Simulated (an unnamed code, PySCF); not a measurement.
System: methoxyboronic acid, CH$_{5}$BO$_{3}$ (charge 0, singlet). SMILES: COB(O)O
Coordinates optimised at B3LYP-D3(BJ)/def2-TZVP (unnamed code):
```xyz
10

C      1.5112    -0.2567     1.1330
O      0.8895     0.3703     0.0153
B     -0.4006     0.0815    -0.3171
O     -0.9788     0.6980    -1.3984
O     -1.1250    -0.8187     0.4185
H      0.9774    -0.0274     2.0570
H      2.5273     0.1286     1.1975
H      1.5420    -1.3404     1.0063
H     -0.3778     1.3077    -1.8373
H     -2.0185    -0.9328     0.0809
```
Charge 0, spin multiplicity 1.


Property: enthalpy of formation at 298 K (from the atomisation energy, B3LYP-D3(BJ)/def2-TZVP harmonic zero-point and thermal terms from PySCF, and the atoms' enthalpies of formation in the G2/97 table, which holds older values for B and Si; no spin-orbit terms, and no core term in the frozen-core levels), in kJ/mol. Valence correlation only, unless marked. Open shells are spin-unrestricted. Spin-orbit coupling is left out. No relativistic terms. The coupled-cluster limit lacks core correlation, which all-electron functionals hold. CBS(X,Y): correlation extrapolated as X^-3; Hartree-Fock from the larger set.

| level | program | enthalpy of formation at 298 K (kJ/mol) |
|---|---|---|
| PBE0/def2-SVP | unnamed code | -975.6 |
| MP2/aug-cc-pVTZ | unnamed code | -990.3 |
| MP2/CBS(cc-pVTZ,cc-pVQZ) | unnamed code | -1082.2 |
| SCS-MP2/6-31G | unnamed code | -264.4 |

Estimate the value at CCSD(T)/CBS(aug-cc-pVTZ,aug-cc-pVQZ) as computed with the unnamed code.

-962.0 kJ/mol, so SCS-MP2/6-31G differs from it by 697.6 kJ/mol.
